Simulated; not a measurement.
**A basis-limit estimate, worked out**

An elementary step of C3H5NO, singlet (C₃H₅NO (C=CC(N)=O) → C₃H₅NO (C=CC(=N)O); bonds formed: H1–O6; bonds broken: H1–N2). “Start” is the structure reached by relaxing down from the saddle towards the reactants; PBE0-D4/def2-TZVP structures. The saddle:

```xyz
10
angstrom
H -1.0614 -1.9669 -0.6813
N -0.6887 -0.8222 -1.2157
C -0.3334 -0.7809 0.0390
C 0.3434 0.2585 0.8146
C 0.7092 1.4310 0.3144
O -0.6924 -1.8931 0.5725
H -0.5374 -0.0970 -1.8998
H 0.5290 0.0033 1.8516
H 0.5242 1.6942 -0.7216
H 1.2074 2.1732 0.9263
```

Computed with an electronic-structure code (basis: def2-TZVPP and def2-QZVPP); correlated methods freeze the cores.

Energies in eV:

| quantity | saddle | start |
| --- | --- | --- |
| Hartree–Fock, triple zeta (X = 3) | -6689.36934 | -6691.93243 |
| Hartree–Fock, quadruple zeta (X = 4) | -6689.66821 | -6692.23566 |
| MP2 correlation, X = 3 | -25.51445 | -24.86177 |
| MP2 correlation, X = 4 | -27.28245 | -26.61845 |
| CCSD(T) correlation, X = 3 | -27.25814 | -26.66585 |

(1) Work out the barrier at the basis limit: extrapolate Hartree–Fock as E(X) = E∞ + A exp(−7.88 √X) and the MP2 correlation as E(X) = E∞ + B X^−2.97 (the exponents that Neese and Valeev fitted for def2-TZVPP and QZVPP), then add CCSD(T) − MP2 in triple zeta.

No T1 diagnostic of these runs exceeds 0.019. The restricted Hartree–Fock reference is unstable towards an unrestricted one at one or more of these structures.

Results:

(1) Each step is linear, so take the differences first (saddle − start): Hartree–Fock 2.56309 (X = 3) and 2.56745 (X = 4); MP2 correlation -0.65268 and -0.66400; CCSD(T) correlation -0.59229.
Two points give E∞ = E(4) + w [E(4) − E(3)], with w = 1/(exp(7.88 (2 − √3)) − 1) = 0.1377 for Hartree–Fock and w = 1/((4/3)^2.97 − 1) = 0.7407 for the correlation.
Hartree–Fock: 2.56745 + 0.1377 × 0.00436 = 2.5681 eV.
MP2 correlation: -0.66400 + 0.7407 × (-0.01132) = -0.6724 eV.
CCSD(T) − MP2: -0.59229 − (-0.65268) = 0.0604 eV.
Sum: 2.5681 + (-0.6724) + 0.0604 = 1.9561 eV, or 45.11 kcal/mol. Plain CCSD(T) in triple zeta gives 1.9708 eV, so the larger basis shifts the result by -0.0147 eV.

For scale, one of the runs: CCSD(T)/def2-TZVPP, 225 basis functions, launched by `dft run in.yaml --threads 4 --pin off --events-out ev --progress --plain --max-ram 9574MiB`. Time: 96 s of wall clock on 4 CPU threads of an Arm Neoverse V1; the host was shared. Peak host memory: 4 GiB.
